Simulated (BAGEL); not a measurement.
**C2H2F2N (SMILES [N]=CC(F)F) at UHF/def2-SVP (density fitting with qzvpp-jkfit)**

What is the vertical doublet–quartet gap of C2H2F2N at UHF/def2-SVP (density fitting with qzvpp-jkfit)? 

Program for the calculation: BAGEL 1.2.2.

2 further runs of the same task are left out: 2 that didn't finish.

**1. The molecule**

The species is C2H2F2N (7 atoms), meant as a doublet with charge 0. SMILES: `[N]=CC(F)F`. The coordinates come from a GFN2-xTB relaxation. This is one conformer, not always the lowest.

Bond lengths: N1–C2 1.213 Å, C2–C3 1.540 Å, C3–F4 1.347 Å, C3–F5 1.347 Å, C2–H6 1.099 Å, C3–H7 1.099 Å. Angles: N1–C2–C3 125.7°, C2–C3–F4 109.3°, C2–C3–F5 109.5°, F4–C3–F5 107.0°, N1–C2–H6 124.4°, C3–C2–H6 110.0°, C2–C3–H7 112.3°, F4–C3–H7 109.2°, F5–C3–H7 109.3°.

**2. The energy at UHF/def2-SVP (density fitting with qzvpp-jkfit)**

input.json reads:

```json
{ "bagel" : [

{
  "title" : "molecule",
  "basis" : "svp",
  "df_basis" : "qzvpp-jkfit",
  "angstrom" : true,
  "geometry" : [
    { "atom" : "N", "xyz" : [      -1.638150,      -0.341370,       0.947220 ] },
    { "atom" : "C", "xyz" : [      -0.537090,       0.118090,       0.730370 ] },
    { "atom" : "C", "xyz" : [       0.302020,      -0.122310,      -0.538340 ] },
    { "atom" : "F", "xyz" : [       1.420570,      -0.798070,      -0.210930 ] },
    { "atom" : "F", "xyz" : [       0.691350,       1.060850,      -1.050950 ] },
    { "atom" : "H", "xyz" : [       0.011800,       0.768310,       1.426030 ] },
    { "atom" : "H", "xyz" : [      -0.250490,      -0.685480,      -1.303410 ] }
  ]
},

{
  "title" : "uhf",
  "nopen" : 1
},

{
  "title" : "print",
  "file" : "orbitals.molden",
  "orbitals" : true
}

]}
```

Started as:

```console
$ BAGEL_NUM_THREADS=1 BAGEL input.json > input.out
```

Standard output:

```text
* using 1 threads per process

  ===============================================================
  ===============================================================

  *** Geometry ***

  { "atom" : "N", "xyz" : [     -3.095655,     -0.645096,      1.789986 ] },
  { "atom" : "C", "xyz" : [     -1.014953,      0.223158,      1.380199 ] },
  { "atom" : "C", "xyz" : [      0.570735,     -0.231132,     -1.017315 ] },
  { "atom" : "F", "xyz" : [      2.684488,     -1.508134,     -0.398600 ] },
  { "atom" : "F", "xyz" : [      1.306462,      2.004716,     -1.986008 ] },
  { "atom" : "H", "xyz" : [      0.022299,      1.451895,      2.694806 ] },
  { "atom" : "H", "xyz" : [     -0.473357,     -1.295369,     -2.463088 ] },

  Number of auxiliary basis functions:      417

  Since a DF basis is specified, we compute 2- and 3-index integrals:
    o Being stored without compression. Storage requirement is 0.021 GB

  Number of basis functions:       80
  Number of electrons      :       39

    * METHOD: MOLECULE                             0.16

  *** Open-shell HF ***

  === Nuclear Repulsion ===
   166.6113645121

      * DIIS with orbital gradients will be used.

  === UHF iteration (svp) ===
      0       -329.64639154          0.04157547           0.08
      1       -329.80455078          0.03000467           0.08
      2       -329.86202808          0.02001767           0.08
      3       -329.90529063          0.00214991           0.08
      4       -329.90788154          0.00109472           0.08
      5       -329.90870519          0.00029521           0.08
      6       -329.90924545          0.00007849           0.08
      7       -329.90956914          0.00004062           0.08
      8       -329.90982054          0.00003067           0.08
      9       -329.91003207          0.00003224           0.08
     10       -329.90995669          0.00003200           0.08
     11       -329.90993117          0.00003295           0.08
     12       -329.91071709          0.00004079           0.08
     13       -329.91041158          0.00004094           0.08
     14       -329.91113773          0.00003642           0.08
     15       -329.91092327          0.00004127           0.08
     16       -329.91111561          0.00003677           0.08
     17       -329.91113836          0.00000241           0.08
     18       -329.91113793          0.00000202           0.08
     19       -329.91113879          0.00000101           0.08
     20       -329.91113878          0.00000031           0.08
     21       -329.91113880          0.00000011           0.08
     22       -329.91113880          0.00000006           0.08
     23       -329.91113880          0.00000005           0.08
     24       -329.91113880          0.00000004           0.08
     25       -329.91113880          0.00000004           0.08
     26       -329.91113880          0.00000003           0.08
     27       -329.91113880          0.00000003           0.08
     28       -329.91113880          0.00000001           0.08
     29       -329.91113880          0.00000000           0.08
    * SCF iteration converged.

    * S^2 (UHF) is 0.8928

    * Permanent dipole moment:
           (   -0.031443,    -0.077335,     0.060369) a.u.

    * METHOD: UHF                                  2.60

    * METHOD: PRINT                                0.02

  ===============================================================
```

It took 2.9 s on 1 thread of Arm Neoverse V1, shared host; peak memory 0.097 GiB.

**3. The quartet at the same level**

hf.json reads:

```json
{ "bagel": [

{
  "title": "molecule",
  "basis": "svp",
  "df_basis": "qzvpp-jkfit",
  "angstrom": true,
  "geometry": [
    { "atom": "N", "xyz": [   -1.638150,   -0.341370,    0.947220 ] },
    { "atom": "C", "xyz": [   -0.537090,    0.118090,    0.730370 ] },
    { "atom": "C", "xyz": [    0.302020,   -0.122310,   -0.538340 ] },
    { "atom": "F", "xyz": [    1.420570,   -0.798070,   -0.210930 ] },
    { "atom": "F", "xyz": [    0.691350,    1.060850,   -1.050950 ] },
    { "atom": "H", "xyz": [    0.011800,    0.768310,    1.426030 ] },
    { "atom": "H", "xyz": [   -0.250490,   -0.685480,   -1.303410 ] }
  ]
},
{
  "title": "uhf",
  "nopen": 3
},
{
  "title": "print",
  "file": "orbitals.molden",
  "orbitals": true
}

]}
```

Started as:

```console
$ BAGEL_NUM_THREADS=1 BAGEL hf.json > hf.out
```

Standard output:

```text
* using 1 threads per process

  ===============================================================
  ===============================================================

  *** Geometry ***

  { "atom" : "N", "xyz" : [     -3.095655,     -0.645096,      1.789986 ] },
  { "atom" : "C", "xyz" : [     -1.014953,      0.223158,      1.380199 ] },
  { "atom" : "C", "xyz" : [      0.570735,     -0.231132,     -1.017315 ] },
  { "atom" : "F", "xyz" : [      2.684488,     -1.508134,     -0.398600 ] },
  { "atom" : "F", "xyz" : [      1.306462,      2.004716,     -1.986008 ] },
  { "atom" : "H", "xyz" : [      0.022299,      1.451895,      2.694806 ] },
  { "atom" : "H", "xyz" : [     -0.473357,     -1.295369,     -2.463088 ] },

  Number of auxiliary basis functions:      417

  Since a DF basis is specified, we compute 2- and 3-index integrals:
    o Being stored without compression. Storage requirement is 0.021 GB

  Number of basis functions:       80
  Number of electrons      :       39

    * METHOD: MOLECULE                             0.16

  *** Open-shell HF ***

  === Nuclear Repulsion ===
   166.6113645121

      * DIIS with orbital gradients will be used.

  === UHF iteration (svp) ===
      0       -329.31517907          0.04257529           0.08
      1       -329.48370270          0.03316461           0.08
      2       -329.57054406          0.02273395           0.08
      3       -329.64660715          0.00503359           0.08
      4       -329.66839070          0.00456444           0.08
      5       -329.68854796          0.00390631           0.08
      6       -329.71239422          0.00208094           0.08
      7       -329.71645337          0.00188812           0.08
      8       -329.71939120          0.00168064           0.08
      9       -329.72386607          0.00164919           0.08
[... 22 lines of this table left out ...]
     32       -329.74777373          0.00000003           0.08
     33       -329.74777373          0.00000002           0.08
     34       -329.74777373          0.00000001           0.08
     35       -329.74777373          0.00000001           0.08
    * SCF iteration converged.

    * S^2 (UHF) is 3.7670

    * Permanent dipole moment:
           (    0.204818,    -0.002909,    -0.037119) a.u.

    * METHOD: UHF                                  3.02

    * METHOD: PRINT                                0.02

  ===============================================================
```

It took 3.6 s on 1 thread of Arm Neoverse V1, shared host; peak memory 0.097 GiB.

**4. Results**

Level: UHF/def2-SVP (density fitting with qzvpp-jkfit).

| quantity | value |
| --- | --- |
| doublet: total energy | -329.91114 Eh |
| doublet: dipole moment | 0.26 D |
| doublet: ⟨S²⟩ | 0.893 |
| quartet: total energy | -329.74777 Eh |
| quartet: dipole moment | 0.53 D |
| quartet: ⟨S²⟩ | 3.767 |
| vertical energy of the quartet above the doublet | 4.445 eV |

What this shows: At this shape the quartet lies 4.45 eV (429 kJ/mol) above the doublet. ⟨S²⟩ (doublet) is 0.89 where a pure doublet has 0.75: the reference is spin-contaminated.
